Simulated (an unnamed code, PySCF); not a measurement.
Molecule: CH$_{6}$Cl$_{2}$OSi$_{2}$, net charge 0, singlet state. SMILES: [SiH](Cl)(O[SiH2]C)Cl
Geometry from a B3LYP-D3(BJ)/def2-TZVP (unnamed code) optimisation:
```xyz
12

C     -2.4961    -0.6173     0.1888
Si    -1.7689     0.8393     1.0904
O     -0.1560     1.0012     0.7277
Si     1.0860     0.3490    -0.0540
Cl     0.6935     0.2709    -2.0692
Cl     1.4088    -1.5704     0.6052
H     -3.5574    -0.7203     0.4271
H     -2.4008    -0.4958    -0.8917
H     -1.9933    -1.5435     0.4733
H     -1.8725     0.6704     2.5563
H     -2.4287     2.1026     0.6950
H      2.2981     1.1374     0.1641
```


Quantity: enthalpy of formation at 298 K (from the atomisation energy, B3LYP-D3(BJ)/def2-TZVP harmonic zero-point and thermal terms from PySCF, and the atoms' enthalpies of formation in the G2/97 table, which holds older values for B and Si; no spin-orbit terms, and no core term in the frozen-core levels), in kcal/mol. Correlated levels leave the core frozen unless marked. Open shells are spin-unrestricted. Spin-orbit coupling is left out. Non-relativistic. The coupled-cluster limit lacks core correlation, which all-electron functionals hold. CBS(X,Y): correlation extrapolated as X^-3; Hartree-Fock from the larger set.

| level | program | enthalpy of formation at 298 K (kcal/mol) |
|---|---|---|
| HF/6-31G | unnamed code | 208.6 |
| revPBE/def2-TZVPD | unnamed code | -147.3 |

Q: What does CCSD(T)/CBS(cc-pV(T+d)Z,cc-pV(Q+d)Z) (unnamed code) give?

A: -197.2 kcal/mol, so revPBE/def2-TZVPD differs from it by 49.9 kcal/mol.
